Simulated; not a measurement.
Counterpoise correction, worked out

The pair of CH2O (SMILES C=O, atoms 1–4) and SO2 (SMILES O=S=O, atoms 5–7), both closed shells, in one local arrangement (a lower one may exist), relaxed at PBE0-D4/def2-TZVP:

```json
{"atom": "C1", "x (Å)": "0.0241", "y (Å)": "-0.0434", "z (Å)": "-1.3577"}
{"atom": "O2", "x (Å)": "0.4560", "y (Å)": "0.8911", "z (Å)": "-0.7400"}
{"atom": "H3", "x (Å)": "0.2134", "y (Å)": "-0.1453", "z (Å)": "-2.4408"}
{"atom": "H4", "x (Å)": "-0.5764", "y (Å)": "-0.8307", "z (Å)": "-0.8660"}
{"atom": "O5", "x (Å)": "-1.1177", "y (Å)": "-0.4592", "z (Å)": "1.4060"}
{"atom": "S6", "x (Å)": "-0.1433", "y (Å)": "0.5275", "z (Å)": "1.7887"}
{"atom": "O7", "x (Å)": "1.1439", "y (Å)": "0.0600", "z (Å)": "2.2096"}
```

Basis: def2-TZVPPD; cores frozen in the correlated methods.

CCSD(T) total energies in eV:

| system | geometry | basis functions | energy |
| --- | --- | --- | --- |
| pair | pair | all | -18023.17436 |
| CH2O | as in the pair | all (partner as ghosts) | -3111.36344 |
| SO2 | as in the pair | all (partner as ghosts) | -14911.63758 |
| CH2O | as in the pair | its own | -3111.35225 |
| SO2 | as in the pair | its own | -14911.61326 |
| CH2O | free (PBE0-D4 minimum) | its own | -3111.34810 |
| SO2 | free (PBE0-D4 minimum) | its own | -14911.61380 |

**Question.** Work out the interaction energy with and without the counterpoise correction, the superposition error, and the binding energy from the relaxed fragments.

**Answer.** Without correction: -18023.17436 − (-3111.35225) − (-14911.61326) = -0.20885 eV.
With correction (each fragment in the whole basis): -18023.17436 − (-3111.36344) − (-14911.63758) = -0.17334 eV = -4.00 kcal/mol.
The superposition error is the difference, 0.03551 eV, 17 % of the uncorrected value: each fragment borrows its partner's functions.
Deformation from the free shapes: -0.00415 eV for CH2O and 0.00054 eV for SO2 (a small negative value is possible, since the free shapes are minima of another method).
Binding energy from relaxed fragments: -0.17334 + (-0.00415) + 0.00054 = -0.17695 eV = -4.08 kcal/mol (electronic, without zero-point energy; negative means bound). For comparison, the corrected interaction energy by CCSD(T) at an estimated basis limit (MP2 extrapolated from triple and quadruple zeta, plus CCSD(T) − MP2 in triple zeta) is -0.221 eV; triple zeta with the correction binds less.

The T1 diagnostic stays at or below 0.022. The restricted Hartree–Fock reference is unstable towards an unrestricted one at one or more of these structures.

For scale, one of the runs: CCSD(T)/def2-TZVPPD, 242 basis functions, launched by `dft run in.yaml --threads 4 --pin off --events-out ev --progress --plain --max-ram 9574MiB`. Time: 2.8 min of wall clock on 4 CPU threads of an Arm Neoverse V1; the host was shared. Peak host memory: 4.9 GiB.
